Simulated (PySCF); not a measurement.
**SiH2Cl2 (dichlorosilane (DCS)): CCSDT/STO-3G**

Aim: the vertical singlet–triplet gap of SiH2Cl2 (dichlorosilane (DCS)) at CCSDT/STO-3G, from 2 runs. Input form: a Python script.

The calculation is run with PySCF 2.14.0.

6 further runs of the same task are left out: 6 set aside as unsound or not needed.

### Step 1. The structure to begin with

The species is SiH2Cl2 (5 atoms), meant as a singlet with charge 0. SMILES: `Cl[SiH2]Cl`. The coordinates come from a PBE0-D4/def2-TZVP relaxation.

Bond lengths: Cl1–Si2 2.040 Å, Si2–Cl3 2.040 Å, Si2–H4 1.476 Å, Si2–H5 1.476 Å. Angles: Cl1–Si2–Cl3 110.1°, Cl1–Si2–H4 108.5°, Cl1–Si2–H5 108.5°, Cl3–Si2–H4 108.5°, Cl3–Si2–H5 108.5°, H4–Si2–H5 112.7°.

### Step 2. The energy at CCSDT/STO-3G

The input, input.py:

```python
# Cl[SiH2]Cl
from pyscf import gto, scf, cc

molecule = gto.M(
    atom='''
Cl  -1.036100  -0.393400   1.609300
Si   0.136800  -0.071700  -0.028900
Cl  -0.799200   1.196800  -1.324000
H    0.352000  -1.362200  -0.711200
H    1.396500   0.556600   0.413400
''',
    basis='sto-3g',
    charge=0,
    verbose=4,
    max_memory=1860,
)

mf = scf.RHF(molecule)
mf.conv_tol = 1e-10
mf.kernel()
if not mf.converged:
    mf = mf.newton().run(mf.mo_coeff, mf.mo_occ)

mycc = cc.CCSDT(mf, frozen=15)
mycc.kernel()
etot = mycc.e_tot
print('Final energy', etot)
```

Started as:

```
$ OMP_NUM_THREADS=1 python input.py
```

Log:

```text
PySCF version 2.14.0

[INPUT] num. atoms = 5
[INPUT] num. electrons = 50
[INPUT] charge = 0
[INPUT] spin (= nelec alpha-beta = 2S) = 0
[INPUT] symmetry False subgroup None
[INPUT] Mole.unit = angstrom
[INPUT] Symbol           X                Y                Z      unit          X                Y                Z       unit  Magmom
[INPUT]  1 Cl    -1.036100000000  -0.393400000000   1.609300000000 AA   -1.957945237662  -0.743418257404   3.041136252263 Bohr   0.0
[INPUT]  2 Si     0.136800000000  -0.071700000000  -0.028900000000 AA    0.258514533841  -0.135493363131  -0.054613085000 Bohr   0.0
[INPUT]  3 Cl    -0.799200000000   1.196800000000  -1.324000000000 AA   -1.510269118752   2.261624225879  -2.501997388924 Bohr   0.0
[INPUT]  4 H      0.352000000000  -1.362200000000  -0.711200000000 AA    0.665183595847  -2.574184926883  -1.343973219791 Bohr   0.0
[INPUT]  5 H      1.396500000000   0.556600000000   0.413400000000 AA    2.639002532955   1.051821560933   0.781212779895 Bohr   0.0

nuclear repulsion = 191.96342107857
number of shells = 17
number of NR pGTOs = 87
number of NR cGTOs = 29
basis = sto-3g
ecp = {}

******** <class 'pyscf.scf.hf.RHF'> ********
method = RHF
initial guess = minao
damping factor = 0
level_shift factor = 0
DIIS = <class 'pyscf.scf.diis.CDIIS'>
diis_start_cycle = 1
diis_space = 8
diis_damp = 0
SCF conv_tol = 1e-10
SCF conv_tol_grad = None
SCF max_cycles = 50
direct_scf = True
direct_scf_tol = 1e-13
Set gradient conv threshold to 1e-05
Initial guess from minao.
init E= -1195.31037004351
  HOMO = -0.381779035325617  LUMO = 0.162484152050992  gap/eV = 14.81016
cycle= 1 E= -1195.97808202916  delta_E= -0.668  |g|= 0.292  |ddm|= 2.41
  HOMO = -0.375969885406606  LUMO = 0.252599522537741  gap/eV = 17.10424
cycle= 2 E= -1196.02687268562  delta_E= -0.0488  |g|= 0.0535  |ddm|= 0.764
  HOMO = -0.390431834826492  LUMO = 0.292858438315058  gap/eV = 18.59328
cycle= 3 E= -1196.02814866984  delta_E= -0.00128  |g|= 0.0124  |ddm|= 0.103
  HOMO = -0.393161000476936  LUMO = 0.293146603245454  gap/eV = 18.67538
cycle= 4 E= -1196.02828395685  delta_E= -0.000135  |g|= 0.00155  |ddm|= 0.0452
  HOMO = -0.393165478715308  LUMO = 0.2930448770527  gap/eV = 18.67273
cycle= 5 E= -1196.02828621464  delta_E= -2.26e-06  |g|= 0.000173  |ddm|= 0.00643
  HOMO = -0.393155525555  LUMO = 0.293093477155072  gap/eV = 18.67379
cycle= 6 E= -1196.02828624114  delta_E= -2.65e-08  |g|= 2.27e-05  |ddm|= 0.000694
  HOMO = -0.39315767516391  LUMO = 0.293085780896663  gap/eV = 18.67364
cycle= 7 E= -1196.02828624164  delta_E= -4.97e-10  |g|= 4.95e-06  |ddm|= 9.2e-05
  HOMO = -0.393157989717566  LUMO = 0.293086368746681  gap/eV = 18.67366
cycle= 8 E= -1196.02828624166  delta_E= -2.57e-11  |g|= 7.67e-07  |ddm|= 2.34e-05
  HOMO = -0.393157903191113  LUMO = 0.293086329776471  gap/eV = 18.67366
Extra cycle  E= -1196.02828624166  delta_E= -6.82e-13  |g|= 2.81e-07  |ddm|= 2.22e-06
converged SCF energy = -1196.02828624166

******** <class 'pyscf.cc.rccsdt.RCCSDT'> ********
RCCSDT nocc = 10, nmo = 14
Allocating only the i<=j<=k part of the T3 amplitude in memory
frozen orbitals 15
max_cycle = 50
conv_tol = 1e-07
conv_tol_normt = 1e-06
diis with the T3 amplitude
diis_space = 6
diis_start_cycle = 0
diis_start_energy_diff = 1e+09
einsum_backend: numpy
_make_eris_incore_RCCSDT
blksize  8    blksize_oovv  4    blksize_oooo  4    blksize_vvvv  1

WARN: A large `blksize` is being used, which may cause large memory consumption
      for storing contraction intermediates. If memory is sufficient, consider using
      `pyscf.cc.rccsdt_highm.RCCSDT` instead.

Approximate memory usage estimate
    T3 memory                 110 KB
    R3 memory                 110 KB
    Symmetrized T3 memory    55.0 KB
    ERIs memory               300 KB
    T1-ERIs memory            300 KB
    Intermediates memory      300 KB
    Block workspace           112 KB
    T3 einsum buffer          112 KB
Init t2, MP2 energy = -1196.073804083877  E_corr(MP2) -0.045517842213
Init E_corr(RCCSDT) = -0.0455178422131807
cycle =  1  E_corr(RCCSDT) = -0.056792265182  dE = -1.127442296925e-02  norm(d tamps) = 4.77379360e-02
cycle =  2  E_corr(RCCSDT) = -0.061527308593  dE = -4.735043410105e-03  norm(d tamps) = 1.83448837e-02
cycle =  3  E_corr(RCCSDT) = -0.063774296126  dE = -2.246987533085e-03  norm(d tamps) = 7.20020504e-03
cycle =  4  E_corr(RCCSDT) = -0.064215969708  dE = -4.416735819794e-04  norm(d tamps) = 1.96350424e-03
cycle =  5  E_corr(RCCSDT) = -0.064232213020  dE = -1.624331238161e-05  norm(d tamps) = 3.85001579e-04
cycle =  6  E_corr(RCCSDT) = -0.064232264582  dE = -5.156192597888e-08  norm(d tamps) = 1.20017988e-04
cycle =  7  E_corr(RCCSDT) = -0.064231379511  dE =  8.850708236308e-07  norm(d tamps) = 3.02009171e-05
cycle =  8  E_corr(RCCSDT) = -0.064231371677  dE =  7.834419793462e-09  norm(d tamps) = 9.65340246e-06
cycle =  9  E_corr(RCCSDT) = -0.064231223332  dE =  1.483449084821e-07  norm(d tamps) = 3.68852380e-06
cycle = 10  E_corr(RCCSDT) = -0.064231293374  dE = -7.004185979820e-08  norm(d tamps) = 1.17426818e-06
cycle = 11  E_corr(RCCSDT) = -0.064231301636  dE = -8.262806966419e-09  norm(d tamps) = 2.93240478e-07
RCCSDT converged
E(RCCSDT) = -1196.092517543301   E_corr = -0.06423130163642291
E_corr(same-spin) = -0.00376271963840037
E_corr(oppo-spin) = -0.0604685819980225
Final energy -1196.0925175433006
```

Wall time 1.4 s (1 thread of Arm Neoverse V1, shared host); peak memory 0.11 GiB.

### Step 3. The triplet at the same level

The input, input.xyz:

```xyz
5
Cl2H2Si
Cl    -1.036100    -0.393400     1.609300
Si     0.136800    -0.071700    -0.028900
Cl    -0.799200     1.196800    -1.324000
H      0.352000    -1.362200    -0.711200
H      1.396500     0.556600     0.413400
```

The input, calc.py:

```python
from pyscf import gto, scf, cc

mol = gto.M(
    atom='input.xyz',
    spin=2,
    basis='sto-3g',
    max_memory=1860,
    verbose=3,
)

mf = scf.UHF(mol)
mf.conv_tol = 1e-10
mf.kernel()
if not mf.converged:
    mf = mf.newton().run(mf.mo_coeff, mf.mo_occ)

mycc = cc.CCSDT(mf, frozen=15)
mycc.kernel()
e_tot = mycc.e_tot
print('E(%s) = %.9f' % ('CCSDT', e_tot))
```

Started as:

```
$ OMP_NUM_THREADS=1 python calc.py
```

Log:

```text
WARN: HOMO 0.162484152050992 >= LUMO -0.381779035325617

WARN: HOMO -0.028107379755113 >= LUMO -0.138909534287717

WARN: HOMO -0.0170399818402614 >= LUMO -0.108822943120855

WARN: HOMO -0.0253140550785394 >= LUMO -0.0970394562384628

WARN: HOMO -0.0261630506358524 >= LUMO -0.0963531924149973

WARN: HOMO -0.0303875463336908 >= LUMO -0.092561314821728

WARN: HOMO -0.0313700177699556 >= LUMO -0.0937453072114214

WARN: HOMO -0.0319228510734101 >= LUMO -0.0925910192814686

WARN: HOMO -0.0320798735558202 >= LUMO -0.092279168933413

WARN: HOMO -0.0311071439875185 >= LUMO -0.0940801001137797

WARN: HOMO -0.0317822469499726 >= LUMO -0.0929854978357227

WARN: HOMO -0.0316848866003501 >= LUMO -0.0931493252748021

WARN: HOMO -0.0316952682095415 >= LUMO -0.0931264634156244

WARN: HOMO -0.0316952167386504 >= LUMO -0.0931262973474248

WARN: HOMO -0.0316952274331672 >= LUMO -0.0931262674869467

converged SCF energy = -1195.6542821086  <S^2> = 2.0097243  2S+1 = 3.0064759
_make_eris_incore_UCCSDT

WARN: A large `blksize_v_aaa` is being used, which may cause large memory consumption
      for storing contraction intermediates. If memory is sufficient, consider using
      `pyscf.cc.uccsdt_highm.UCCSDT` instead.

WARN: A large `blksize_v_aab` is being used, which may cause large memory consumption
      for storing contraction intermediates. If memory is sufficient, consider using
      `pyscf.cc.uccsdt_highm.UCCSDT` instead.

UCCSDT converged
E(UCCSDT) = -1195.749907302883   E_corr = -0.09562519428388212
E_corr(same-spin) = -0.0134521303533829
E_corr(oppo-spin) = -0.0821730639304992
E(CCSDT) = -1195.749907303
```

It took 5.1 s on 1 thread of Arm Neoverse V1, shared host; peak memory 0.11 GiB.

### Step 4. Results

Level: CCSDT/STO-3G, 15 core orbitals frozen.

```
                                                           quantity           value
                                              singlet: total energy  -1196.09252 Eh
                      singlet: dipole moment (Hartree–Fock density)          2.95 D
                       singlet: HOMO energy (Hartree–Fock orbitals)       -10.70 eV
                       singlet: LUMO energy (Hartree–Fock orbitals)         7.98 eV
                     singlet: HOMO–LUMO gap (Hartree–Fock orbitals)        18.67 eV
              singlet: correlation energy (15 core orbitals frozen)       -64.2 mEh
                                             singlet: T1 diagnostic           0.005
                                              triplet: total energy  -1195.74991 Eh
                      triplet: dipole moment (Hartree–Fock density)          2.64 D
triplet: HOMO energy (Hartree–Fock orbitals) (highest over α and β)        -0.86 eV
              triplet: correlation energy (15 core orbitals frozen)       -95.6 mEh
                         triplet: ⟨S²⟩ of the reference determinant           2.010
                                             triplet: T1 diagnostic           0.018
                   vertical energy of the triplet above the singlet        9.323 eV
```

In words: At this shape the triplet lies 9.32 eV (215 kcal/mol) above the singlet. In a minimal basis such a difference can be off by several eV, whatever the method. Mulliken charges (singlet) of the mean-field density run from -0.35 on Cl1 to +0.90 on Si2; they depend strongly on the basis.
